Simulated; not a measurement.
Consider the isomerisation: `C[C@H]1C[C@@H]1S` → `C=CSCC`.

Isolated molecules relaxed with PBE0-D4/def2-TZVP; ΔE leaves out vibrations. CBS: MP2 limit from def2 TZ/QZ plus the TZ coupled-cluster correction, frozen cores. Functionals use def2-TZVPP. One conformer a species, not always the lowest.

| species | B2PLYP energy (Eh) |
| --- | --- |
| `C[C@H]1C[C@@H]1S` | -555.19259 |
| `C=CSCC` | -555.20177 |

(1) Work out ΔE.

Largest T1 diagnostic among the species: 0.011.

Results:

(1) ΔE = (-555.20177) − (-555.19259) = -0.00918 Eh = -0.25 eV. CCSD(T)/CBS gives -0.22 eV.

From PBE to PBE0 (25 % exact exchange), in def2-TZVPP and without D4, ΔE moves by +0.12 eV.

Wall-clock times of runs on species here: CCSD(T)/def2-TZVPP single point (2 runs), 18 s to 1.9 min each. They ran on 2 to 4 threads of AMD EPYC 7R13 or AMD EPYC 9R14, plus one NVIDIA H100 GPU for one of the runs. Shared hosts and GPUs; development build.
